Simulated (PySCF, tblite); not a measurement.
# C2H7BBrN: bond homolysis, part 4 of 4

tblite 0.8.0 and PySCF 2.14.0. Atoms count from 0. The steps go on from the part before.

## 28. Relaxing the molecule at PBE0-D3(BJ)/def2-SVP

This step treats CH3 radical, labelled `[CH3]` (the label fixes atoms and charge, not where charge and spin sit).

The job: settings as JSON, then the geometry in Å.

```
{"job": {"xc": "PBE0", "basis": "def2-SVP", "d3": "d3bj", "grid": 1, "kind": "geom"}, "charge": 0, "multiplicity": 2}
C     -1.441916    -0.751245     0.380396
H     -1.024830    -1.732834     0.425769
H     -1.468197    -0.140573     1.255495
H     -1.833327    -0.379079    -0.540322
```

The program printed:

```text
step   0  E = -39.75283672  max force = 0.015715
step   1  E = -39.75392245  max force = 0.000700
step   2  E = -39.75392472  max force = 0.000045
optimisation converged
```

Run time: 0.68 s. Hardware: 1 thread of Arm Neoverse V1, shared host.

Relaxation path:

| step | energy from step 0 (eV) | largest force component (eV/Å) |
| --- | --- | --- |
| 0 | 0.0000 | 0.8081 |
| 1 | -0.0295 | 0.0360 |
| 2 | -0.0296 | 0.0023 |

Distances of close pairs at the start and the end, largest changes first:

| bond | before (Å) | after (Å) | change (Å) |
| --- | --- | --- | --- |
| C0–H2 | 1.067 | 1.090 | +0.023 |
| C0–H3 | 1.067 | 1.090 | +0.023 |
| C0–H1 | 1.067 | 1.090 | +0.023 |

Where it ended (Å):

| atom | x (Å) | y (Å) | z (Å) |
| --- | --- | --- | --- |
| C0 | -1.4424 | -0.7512 | 0.3804 |
| H1 | -1.0158 | -1.7536 | 0.4269 |
| H2 | -1.4686 | -0.1280 | 1.2748 |
| H3 | -1.8422 | -0.3718 | -0.5604 |

| at the end point | value |
| --- | --- |
| point group (found at 0.08 Å tolerance) | D3h |
| rotational constants (GHz, main isotopes) | 281.2, 281.1, 140.6 |
| dipole moment (D) | 0.00 |
| ⟨S²⟩ | 0.754 |

## 29. Optimising the geometry with GFN2-xTB

This step treats CH₄BBrN radical, labelled `C[N]BBr` (the label fixes atoms and charge, not where charge and spin sit).

The job: settings as JSON, then the geometry in Å.

```
{"job": {"kind": "relax", "xc": "GFN2-xTB", "basis": "xTB"}, "charge": 0, "multiplicity": 2}
N      0.131200    -0.111600    -0.018100
C      0.100300     1.332800    -0.242600
B      1.240000    -0.947400    -0.109500
Br     2.978700    -0.259600    -0.581300
H      1.114700     1.671700    -0.463200
H     -0.237700     1.847000     0.682100
H     -0.576500     1.603100    -1.049400
H      1.130600    -2.114400     0.084400
```

The program printed:

```text
step      E/eV     max force
  0    -337.45456    2.746
  1    -337.62720    1.766
  2    -337.70610    0.963
  3    -337.72258    0.617
  4    -337.73921    0.435
  5    -337.75388    0.586
  6    -337.77283    0.583
  7    -337.78784    0.432
  8    -337.80329    0.345
  9    -337.81783    0.432
 10    -337.83028    0.444
 11    -337.83797    0.283
 12    -337.84232    0.199
 13    -337.84810    0.263
 14    -337.85745    0.358
 15    -337.86877    0.310
 16    -337.87576    0.208
 17    -337.87852    0.152
 18    -337.88031    0.110
 19    -337.88161    0.110
 20    -337.88234    0.072
 21    -337.88282    0.060
 22    -337.88317    0.048
 23    -337.88338    0.040
 24    -337.88348    0.026
 25    -337.88353    0.018
 26    -337.88356    0.018
 27    -337.88358    0.010
 28    -337.88359    0.006
```

Along the way:

| step | energy from step 0 (eV) | largest force (eV/Å) |
| --- | --- | --- |
| 0 | 0.0000 | 2.7456 |
| 1 | -0.1726 | 1.7659 |
| 2 | -0.2515 | 0.9631 |
| 3 | -0.2680 | 0.6167 |
| 4 | -0.2846 | 0.4355 |
| 5 | -0.2993 | 0.5863 |
| 6 | -0.3183 | 0.5832 |
| 7 | -0.3333 | 0.4324 |
| 8 | -0.3487 | 0.3452 |
| 9 | -0.3633 | 0.4321 |
| 10 | -0.3757 | 0.4440 |
| 11 | -0.3834 | 0.2829 |
| 12 | -0.3878 | 0.1993 |
| 13 | -0.3935 | 0.2632 |
| 14 | -0.4029 | 0.3579 |
| 15 | -0.4142 | 0.3104 |
| 16 | -0.4212 | 0.2084 |
| 17 | -0.4240 | 0.1517 |
| 18 | -0.4257 | 0.1101 |
| 19 | -0.4271 | 0.1104 |
| 20 | -0.4278 | 0.0719 |
| 21 | -0.4283 | 0.0602 |
| 22 | -0.4286 | 0.0478 |
| 23 | -0.4288 | 0.0400 |
| 24 | -0.4289 | 0.0263 |
| 25 | -0.4290 | 0.0179 |
| 26 | -0.4290 | 0.0181 |
| 27 | -0.4290 | 0.0105 |
| 28 | -0.4290 | 0.0064 |

Distances of close pairs at the start and the end, largest changes first:

| bond | before (Å) | after (Å) | change (Å) |
| --- | --- | --- | --- |
| N0–B2 | 1.392 | 1.309 | -0.083 |
| N0–C1 | 1.462 | 1.379 | -0.083 |
| B2–Br3 | 1.928 | 1.963 | +0.035 |
| B2–H7 | 1.188 | 1.170 | -0.018 |
| C1–H5 | 1.111 | 1.096 | -0.015 |
| C1–H4 | 1.092 | 1.102 | +0.010 |
| C1–H6 | 1.087 | 1.096 | +0.008 |

The next job starts from the end point, and lists it.

## 30. Vibrational analysis with GFN2-xTB

The job: settings as JSON, then the geometry in Å.

```
{"job": {"kind": "ir", "xc": "GFN2-xTB", "basis": "xTB"}, "charge": 0, "multiplicity": 2}
N      0.512357     0.086803    -0.119648
C      0.059751     1.385535    -0.224646
B      1.293161    -0.963336    -0.125826
Br     3.186813    -0.680409    -0.559167
H      0.893852     2.057155    -0.483279
H     -0.353792     1.730240     0.729611
H     -0.690513     1.472347    -1.018336
H      0.979699    -2.066618     0.103669
```

The program printed:

```text
mode    cm-1     km/mol
  1      62.3      4.78
  2      69.4     10.19
  3     235.1     19.10
  4     296.9     16.26
  5     473.1      1.19
  6     627.4     42.79
  7     901.9     22.74
  8    1026.9     10.20
  9    1029.6     49.12
 10    1100.5      1.32
 11    1358.6     31.25
 12    1398.3     11.05
 13    1438.7     14.97
 14    1709.9     10.14
 15    2600.4     16.79
 16    2837.4      6.91
 17    2921.3     20.97
 18    2931.7     12.98
ZPE 137.685  H(298)-E 155.729  G(298)-E 56.787 kJ/mol  S 331.85 J/(mol K)
```

Which atoms move in the most intense modes:

| cm⁻¹ | km/mol | atoms |
| --- | --- | --- |
| 235 | 19.1 | N0 54 %, B2 17 %, H7 10 % |
| 297 | 16.3 | N0 67 %, Br3 16 % |
| 627 | 42.8 | H7 70 %, B2 28 % |
| 902 | 22.7 | H7 89 % |
| 1030 | 49.1 | C1 39 %, B2 36 % |
| 1359 | 31.2 | H4 35 %, H5 25 %, H6 24 %, C1 15 % |
| 2600 | 16.8 | H7 91 % |
| 2921 | 21.0 | H5 48 %, H6 43 % |

## 31. Relaxing the molecule at PBE0-D3(BJ)/def2-SVP

This step treats CH₄BBrN radical, labelled `C[N]BBr` (the label fixes atoms and charge, not where charge and spin sit).

Settings changed since step 30:

```diff
@@ -1,2 +1,2 @@
-{"job": {"kind": "ir", "xc": "GFN2-xTB", "basis": "xTB"}, "charge": 0, "multiplicity": 2}
+{"job": {"xc": "PBE0", "basis": "def2-SVP", "d3": "d3bj", "grid": 1, "kind": "geom"}, "charge": 0, "multiplicity": 2}
 N      0.512357     0.086803    -0.119648
```

The program printed:

```text
step   0  E = -2693.42797638  max force = 0.025080
step   1  E = -2693.43022011  max force = 0.004785
step   2  E = -2693.43028219  max force = 0.002798
step   3  E = -2693.43030898  max force = 0.000116
step   4  E = -2693.43030980  max force = 0.000049
optimisation converged
```

It took 22 s on 1 thread of Arm Neoverse V1, shared host.

Step by step:

| step | energy from step 0 (eV) | largest force component (eV/Å) |
| --- | --- | --- |
| 0 | 0.0000 | 1.2897 |
| 1 | -0.0611 | 0.2461 |
| 2 | -0.0627 | 0.1439 |
| 3 | -0.0635 | 0.0060 |
| 4 | -0.0635 | 0.0025 |

Distances of close pairs at the start and the end, largest changes first:

| bond | before (Å) | after (Å) | change (Å) |
| --- | --- | --- | --- |
| B2–H7 | 1.170 | 1.206 | +0.037 |
| N0–B2 | 1.309 | 1.342 | +0.033 |
| C1–H4 | 1.102 | 1.111 | +0.009 |
| C1–H5 | 1.096 | 1.104 | +0.009 |
| C1–H6 | 1.096 | 1.104 | +0.009 |
| B2–Br3 | 1.963 | 1.955 | -0.008 |
| N0–C1 | 1.379 | 1.387 | +0.007 |

The end geometry:

| atom | x (Å) | y (Å) | z (Å) |
| --- | --- | --- | --- |
| N0 | 0.53507 | 0.09335 | -0.13614 |
| C1 | 0.03359 | 1.38349 | -0.21857 |
| B2 | 1.34485 | -0.97650 | -0.13958 |
| Br3 | 3.23373 | -0.68317 | -0.55165 |
| H4 | 0.87179 | 2.06456 | -0.47698 |
| H5 | -0.38187 | 1.74066 | 0.74011 |
| H6 | -0.72433 | 1.49559 | -1.01360 |
| H7 | 0.97062 | -2.09896 | 0.09618 |

| at the end point | value |
| --- | --- |
| point group (found at 0.08 Å tolerance) | Cs |
| rotational constants (GHz, main isotopes) | 18.216, 2.000, 1.823 |
| dipole moment (D) | 3.09 |
| ⟨S²⟩ | 0.758 |

## 32. Single point (CH3 radical): wB97X-D3(BJ)/def2-TZVP

Geometry: PBE0-D3(BJ)/def2-SVP.

The job: settings as JSON, then the geometry in Å.

```
{"job": {"kind": "sp", "xc": "wB97X", "basis": "def2-TZVP", "d3": "d3bj", "grid": 2}, "charge": 0, "multiplicity": 2}
C     -1.442376    -0.751158     0.380417
H     -1.015772    -1.753585     0.426857
H     -1.468571    -0.127971     1.274817
H     -1.842249    -0.371756    -0.560388
```

The program printed:

```text
coarse grid: 2952 points
cycle   1  E = -39.8748863982  dE = -2.283e-01  |g| = 6.768e-02  |ddm| = 8.118e-01
cycle   2  E = -39.8776407969  dE = -2.754e-03  |g| = 1.519e-02  |ddm| = 5.307e-02
cycle   3  E = -39.8778463782  dE = -2.056e-04  |g| = 6.596e-03  |ddm| = 1.756e-02
cycle   4  E = -39.8778762963  dE = -2.992e-05  |g| = 2.224e-03  |ddm| = 5.029e-03
cycle   5  E = -39.8778837717  dE = -7.475e-06  |g| = 5.357e-04  |ddm| = 3.705e-03
final grid: 27328 points
cycle   6  E = -39.8747709135  dE = -9.786e-06  |g| = 1.052e-03  |ddm| = 5.687e-03
cycle   7  E = -39.8747716501  dE = -7.366e-07  |g| = 5.735e-04  |ddm| = 1.089e-03
cycle   8  E = -39.8747718430  dE = -1.929e-07  |g| = 1.831e-04  |ddm| = 3.713e-04
cycle   9  E = -39.8747719008  dE = -5.782e-08  |g| = 4.374e-05  |ddm| = 3.378e-04
cycle  10  E = -39.8747719046  dE = -3.803e-09  |g| = 5.120e-06  |ddm| = 1.092e-04
converged SCF energy = -39.8747719046
```

Run time: 0.52 s. Hardware: 1 thread of Arm Neoverse V1, shared host.

## 33. Single point (CH4BBrN radical): wB97X-D3(BJ)/def2-TZVP

Geometry: PBE0-D3(BJ)/def2-SVP.

The job: settings as JSON, then the geometry in Å.

```
{"job": {"kind": "sp", "xc": "wB97X", "basis": "def2-TZVP", "d3": "d3bj", "grid": 2}, "charge": 0, "multiplicity": 2}
N      0.535074     0.093348    -0.136143
C      0.033588     1.383487    -0.218566
B      1.344854    -0.976499    -0.139580
Br     3.233727    -0.683168    -0.551649
H      0.871793     2.064562    -0.476983
H     -0.381869     1.740655     0.740106
H     -0.724332     1.495589    -1.013598
H      0.970623    -2.098961     0.096179
```

The program printed:

```text
coarse grid: 32704 points
cycle   1  E = -2694.2472208309  dE = -6.658e-01  |g| = 2.527e-01  |ddm| = 1.493e+00
cycle   2  E = -2694.2741345113  dE = -2.691e-02  |g| = 1.452e-01  |ddm| = 2.808e-01
cycle   3  E = -2694.2812760611  dE = -7.142e-03  |g| = 3.722e-02  |ddm| = 9.078e-02
cycle   4  E = -2694.2823666600  dE = -1.091e-03  |g| = 2.065e-02  |ddm| = 3.639e-02
cycle   5  E = -2694.2827098703  dE = -3.432e-04  |g| = 5.911e-03  |ddm| = 2.226e-02
cycle   6  E = -2694.2827762164  dE = -6.635e-05  |g| = 2.404e-03  |ddm| = 9.250e-03
cycle   7  E = -2694.2827891682  dE = -1.295e-05  |g| = 9.002e-04  |ddm| = 4.716e-03
cycle   8  E = -2694.2827913003  dE = -2.132e-06  |g| = 4.400e-04  |ddm| = 1.948e-03
final grid: 67976 points
cycle   9  E = -2694.2827845776  dE = -3.401e-07  |g| = 3.053e-04  |ddm| = 6.705e-04
cycle  10  E = -2694.2827847157  dE = -1.380e-07  |g| = 2.159e-04  |ddm| = 3.812e-04
cycle  11  E = -2694.2827847603  dE = -4.465e-08  |g| = 1.170e-04  |ddm| = 1.730e-04
cycle  12  E = -2694.2827848191  dE = -5.878e-08  |g| = 1.577e-05  |ddm| = 4.640e-04
cycle  13  E = -2694.2827848195  dE = -4.293e-10  |g| = 1.044e-05  |ddm| = 2.731e-05
converged SCF energy = -2694.2827848195
```

Run time: 13 s. Hardware: 1 thread of Arm Neoverse V1, shared host; peak memory 0.68 GiB.

## 34. Bond homolysis: wB97X-D3(BJ)/def2-TZVP

This step combines the energies above: geometries from PBE0-D3(BJ)/def2-SVP, zero-point and thermal terms from GFN2-xTB.

The job: settings as JSON, then the geometry in Å.

```
{"job": {"kind": "bd", "cap": 8, "geom": {"xc": "PBE0", "basis": "def2-SVP", "d3": "d3bj", "grid": 1}, "level": {"xc": "wB97X", "basis": "def2-TZVP", "d3": "d3bj"}}, "charge": 0, "multiplicity": 1}
C     -1.184259    -0.646393     0.324028
N      0.114941    -0.105467    -0.012774
C      0.111063     1.324177    -0.219624
B      1.222529    -0.939767    -0.112713
Br     2.981225    -0.274260    -0.560674
H     -1.116672    -1.731543     0.468985
H     -1.572419    -0.191467     1.252172
H     -1.915388    -0.443874    -0.478139
H      1.117944     1.675541    -0.474496
H     -0.226732     1.848765     0.690891
H     -0.576878     1.597306    -1.038443
H      1.119122    -2.123402     0.079342
```

Output (the driver's rows laid out field by field):

```text
homolysis bond by bond, wB97X-D3(BJ)/def2-TZVP // PBE0-D3(BJ)/def2-SVP

row 1
  atoms                   0 5
  elements                C H
  length                  1.0969
  fragments               formula C2H6BBrN, charge 0, multiplicity 2, smiles [CH2]N(C)BBr, kept yes, pieces 1, point_group C1, largest_spin C 0.854; formula H, charge 0, multiplicity 2, smiles [H], kept yes, pieces 1
  electronic              422.42
  zero_kelvin             385.79
  enthalpy                392.28
  free_energy             356.13

row 2
  atoms                   3 4
  elements                B Br
  length                  1.933
  fragments               formula C2H7BN, charge 0, multiplicity 2, smiles [BH]N(C)C, kept yes, pieces 1, point_group Cs, largest_spin B 0.975; formula Br, charge 0, multiplicity 2, smiles [Br], kept yes, pieces 1
  electronic              467.75
  zero_kelvin             457.51
  enthalpy                460.36
  free_energy             419.45

row 3
  atoms                   1 3
  elements                N B
  length                  1.3903
  fragments               formula C2H6N, charge 0, multiplicity 2, smiles C[N]C, kept yes, pieces 1, point_group C2v, largest_spin N 0.913; formula BBrH, charge 0, multiplicity 2, smiles [BH]Br, kept yes, pieces 1, point_group Cs, largest_spin B 0.905
  electronic              559.68
  zero_kelvin             532.4
  enthalpy                538.12
  free_energy             481.0

row 4
  atoms                   3 11
  elements                B H
  length                  1.2036
  fragments               formula C2H6BBrN, charge 0, multiplicity 2, smiles CN(C)[B]Br, kept yes, pieces 1, point_group Cs, largest_spin B 0.908; formula H, charge 0, multiplicity 2, smiles [H], kept yes, pieces 1
  electronic              463.28
  zero_kelvin             435.36
  enthalpy                441.38
  free_energy             405.64

row 5
  atoms                   0 1
  elements                C N
  length                  1.4471
  fragments               formula CH3, charge 0, multiplicity 2, smiles [CH3], kept yes, pieces 1, point_group D3h, largest_spin C 1.081; formula CH4BBrN, charge 0, multiplicity 2, smiles C[N]BBr, kept yes, pieces 1, point_group Cs, largest_spin N 0.875
  electronic              413.89
  zero_kelvin             379.09
  enthalpy                387.61
  free_energy             332.78
```

Run time: 4.2 min. Hardware: 1 thread of Arm Neoverse V1, shared host; peak memory 0.68 GiB.

Some single points behind these values are not shown above.

Dissociation energies (kJ/mol, gas phase, 298 K for the thermal columns):

| bond | fragments | electronic | enthalpy | free energy |
| --- | --- | --- | --- | --- |
| C0–H5 | [CH2]N(C)BBr + [H] | 422.4 | 392.3 | 356.1 |
| B3–Br4 | [BH]N(C)C + [Br] | 467.8 | 460.4 | 419.4 |
| N1–B3 | C[N]C + [BH]Br | 559.7 | 538.1 | 481.0 |
| B3–H11 | CN(C)[B]Br + [H] | 463.3 | 441.4 | 405.6 |
| C0–N1 | [CH3] + C[N]BBr | 413.9 | 387.6 | 332.8 |

## 35. Summary of results

This closing draws on all 4 parts.

```
                                           quantity                  value
          strongest single infrared mode (GFN2-xTB)  1145 cm⁻¹, 143 km/mol
                       zero-point energy (GFN2-xTB)          59.6 kcal/mol
                                        point group                     Cs
               rotational constants (main isotopes)   8.92, 1.42, 1.24 GHz
 bond enthalpy (ΔH), C0–H5 (wB97X-D3(BJ)/def2-TZVP)           392.3 kJ/mol
bond enthalpy (ΔH), B3–Br4 (wB97X-D3(BJ)/def2-TZVP)           460.4 kJ/mol
 bond enthalpy (ΔH), N1–B3 (wB97X-D3(BJ)/def2-TZVP)           538.1 kJ/mol
bond enthalpy (ΔH), B3–H11 (wB97X-D3(BJ)/def2-TZVP)           441.4 kJ/mol
 bond enthalpy (ΔH), C0–N1 (wB97X-D3(BJ)/def2-TZVP)           387.6 kJ/mol
```

No mode is imaginary among the 30: a minimum at this level. The strongest single mode, at 1145 cm⁻¹, has its largest shares on B3, H8, H5 and H11 (the list is cut at 4 atoms). GFN2-xTB is a fitted tight-binding method: band positions and strengths are rough. Its intensities can rank the bands wrongly. The optimisation took 3 steps and gained 0.056 eV; among the close pairs (by a distance rule), B3–Br4 changed most, from 1.889 to 1.933 Å (PBE0/def2-SVP). No frequency check was run at this level, so the end point may be a saddle. Steps that list no spin-orbit terms leave them out, which matters at and beside the heavy atoms. At wB97X-D3(BJ)/def2-TZVP the bond enthalpy (ΔH) runs from 387.6 kJ/mol (C0–N1) to 538.1 kJ/mol (N1–B3).
